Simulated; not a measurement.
Pulling on the S1–S2 bond in S2 (multiplicity 3 held). Energies count from the point at 1.904 Å.


Signs of static correlation in cc-pV(T+d)Z, with CASSCF(12,8), from runs.

| R (Å) | T1 of restricted CCSD | ⟨S²⟩ of UHF | largest double amplitude of restricted CCSD | weight of the CASSCF reference in MRCISD | CASSCF natural occupations |
|---|---|---|---|---|---|
| 1.523 | 0.017 | 2.046 | 0.045 | 0.895 | 2.00 2.00 1.99 1.99 1.98 1.01 1.01 0.02 |
| 1.713 | 0.018 | 2.051 | 0.059 | 0.892 | 2.00 2.00 1.98 1.98 1.98 1.02 1.02 0.03 |
| 1.904 | 0.019 | 2.056 | 0.082 | 0.890 | 2.00 2.00 1.97 1.97 1.97 1.03 1.03 0.04 |
| 2.094 | 0.019 | 2.039 | 0.106 | 0.889 | 2.00 2.00 1.95 1.95 1.95 1.05 1.05 0.06 |
| 2.284 | 0.020 | 2.029 | ? | 0.888 | 2.00 2.00 1.92 1.92 1.92 1.08 1.08 0.09 |
| 2.570 | 0.021 | 2.541 | 0.165 | 0.887 | 2.00 2.00 1.85 1.85 1.84 1.14 1.14 0.17 |
| 2.856 | 0.023 | 2.838 | 0.194 | 0.888 | 2.00 2.00 1.75 1.75 1.68 1.25 1.25 0.33 |
| 3.331 | 0.026 | 2.994 | 0.257 | 0.890 | 2.00 2.00 2.00 2.00 1.28 1.00 1.00 0.73 |
| 3.807 | 0.029 | 3.031 | 0.361 | 0.891 | 2.00 2.00 2.00 2.00 1.12 1.00 1.00 0.88 |
| 4.378 | 0.031 | 3.043 | ? | 0.891 | 2.00 2.00 2.00 2.00 1.03 1.01 0.99 0.97 |
| 5.140 | 0.030 | 3.043 | 0.606 | 0.891 | 2.00 2.00 2.00 2.00 1.00 1.00 1.00 1.00 |
| 6.092 | 0.029 | 3.043 | 0.665 | 0.891 | 2.00 2.00 2.00 2.00 1.00 1.00 1.00 1.00 |
| 7.615 | 0.028 | 3.043 | 0.696 | 0.891 | 2.00 2.00 2.00 2.00 1.00 1.00 1.00 1.00 |

Task: Complete the blanks.

Result: 
- 2.284, largest double amplitude of restricted CCSD: 0.131
- 4.378, largest double amplitude of restricted CCSD: 0.492

Doubts at one or more of the structures used: a restricted determinant that unrestricted orbitals would lower (RO-CCSD(T)/cc-pV(T+d)Z); other coupled-cluster roots lie near (RO-CCSD(T)/cc-pV(T+d)Z); T1 above 0.05 (U-CCSD(T)/cc-pV(T+d)Z); a spin-contaminated determinant (U-CCSD(T)/cc-pV(T+d)Z); the program's own flag: large difference (U-CCSD(T)/cc-pV(T+d)Z).
